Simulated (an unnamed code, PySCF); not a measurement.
Stretching the C1–Cl2 bond in CH3Cl (SMILES CCl) (multiplicity 1 held, fragments rigid). Energies count from the point at 1.794 Å.
Geometry at that point (charge 0, multiplicity 1):
```xyz
5

C     -1.1320    -0.0580    -0.0264
Cl     0.6595     0.0338     0.0154
H     -1.4222    -0.7002    -0.8524
H     -1.4752    -0.4716     0.9171
H     -1.5225     0.9452    -0.1677
```

Restricted levels (R-, RO-) in cc, def2 and unpolarised 6-31G sets keep to the state of the molecule at rest. Unrestricted levels (U-) break spin symmetry where that is lower. Active spaces are followed from a long bond inwards. Levels need not reach the same state.

Correlated levels freeze the cores. Rows in 3-21G carry no dispersion term and start afresh at each structure.

The values were computed with the unnamed code (Gaussian basis) for Hartree–Fock, density functionals and correlated methods; PySCF for 3-21G rows.

| level | energy at R = 5.742 Å (kcal/mol) |
|---|---|
| R-HF/3-21G | 158.29 |
| U-HF/cc-pV(T+d)Z | 59.22 |
| U-PBE/cc-pV(T+d)Z | 93.58 |
| R-B3LYP/cc-pV(T+d)Z | 122.37 |
| U-B3LYP/cc-pV(T+d)Z | 88.73 |
| R-MP2/cc-pV(T+d)Z | 125.18 |
| CASSCF(6,4)/cc-pV(T+d)Z | … |
| FIC-MRCISD on CASSCF(6,4)/cc-pV(T+d)Z | 87.28 |
| FIC-MRCISD+Q on CASSCF(6,4)/cc-pV(T+d)Z | 88.54 |

**Question.** Complete the blanks.

**Answer.** 
- CASSCF(6,4)/cc-pV(T+d)Z, energy at R = 5.742 Å (kcal/mol): 76.11

Doubts at one or more of the structures used: a restricted determinant that unrestricted orbitals would lower (R-HF/3-21G, R-B3LYP/cc-pV(T+d)Z, R-MP2/cc-pV(T+d)Z); a spin-contaminated determinant (U-HF/cc-pV(T+d)Z, U-PBE/cc-pV(T+d)Z, U-B3LYP/cc-pV(T+d)Z); active orbitals that take no part (CASSCF(6,4)/cc-pV(T+d)Z, FIC-MRCISD on CASSCF(6,4)/cc-pV(T+d)Z, FIC-MRCISD+Q on CASSCF(6,4)/cc-pV(T+d)Z).

The unnamed code is a program for electronic structure.
